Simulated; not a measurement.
A calculation on chalcopyrite AgInS₂ returned lattice constant a 5.802 Å, lattice parameter c 11.339 Å, cohesive energy 3.57 eV/atom.

Question: Which level of theory produced these numbers?
A. PBE
B. r²SCAN+rVV10
C. LDA
D. PBEsol

Answer: D, PBEsol

The others give: PBE 5.925 Å, 11.507 Å, 3.18 eV/atom; r²SCAN+rVV10 5.867 Å, 11.266 Å, 3.55 eV/atom; LDA 5.727 Å, 11.244 Å, 4.04 eV/atom.

Unless a cell is named, each level is at its own relaxed cell (LDA 23.05, PBE 25.24, PBEsol 23.85, r²SCAN+rVV10 24.24 Å³/atom).

Caveats: the relaxation could not lower the start's symmetry, so the cell can be a saddle point above a distorted one (PBE, r²SCAN+rVV10, LDA, PBEsol). The program's density-functional and Hartree–Fock values are scalar-relativistic unless marked +SOC, with PAW data made under PBE.
